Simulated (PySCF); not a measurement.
Compound: 1,1-difluoro-2-chlorocyclopropane, C3H3ClF2.
Atom-mapped SMILES: `[F:1][C:2]1([F:3])[CH2:4][C@H:5]1[Cl:6]` (hydrogens: H7, H8 on C4; H9 on C5)

Method: MP2 and CCSD/aug-cc-pVDZ in PySCF, restricted Hartree–Fock reference, frozen core, non-relativistic, gas phase, PBE0-D3(BJ)/def2-SVP geometry.

E(HF) = -773.72052 Eh.

**Question.** How large is the problem?

**Answer.** 169 basis functions and 56 electrons; 10 orbitals frozen, which leaves o = 18 correlated occupied and v = 141 virtual orbitals. That is o·v = 2538 singles and o·v(o·v + 1)/2 = 3221991 distinct closed-shell doubles amplitudes before symmetry; the costliest CCSD step grows as o²v⁴ = 1.3 × 10^11.

**Question.** What are the MP2 and CCSD correlation energies?

**Answer.** MP2 -0.9646 Eh and CCSD -1.0016 Eh, which gives totals of -774.68515 and -774.72211 Eh. That is 0.757 eV for each correlated electron at CCSD (2630 kJ/mol in all, 0.129 % of the total energy); MP2 gives 96.3 % of the CCSD value.

**Question.** What is the T1 diagnostic?

**Answer.** 0.0118, below the customary warning level of 0.02. It is the norm of the spatial-orbital singles amplitudes over the root of the number of correlated electrons, so the norm is 0.071.

**Question.** How does correlation change the dipole moment?

**Answer.** HF gives 2.44 D and CCSD (unrelaxed density) 2.16 D, a change of -0.28 D.

Connected triples and the basis-set limit are missing.

The PySCF run behind this (9 atoms in its input) needed 11 min of wall time on one thread of Arm Neoverse V2, with a peak memory of 3 GiB. The host was shared with other jobs, which can slow a run.
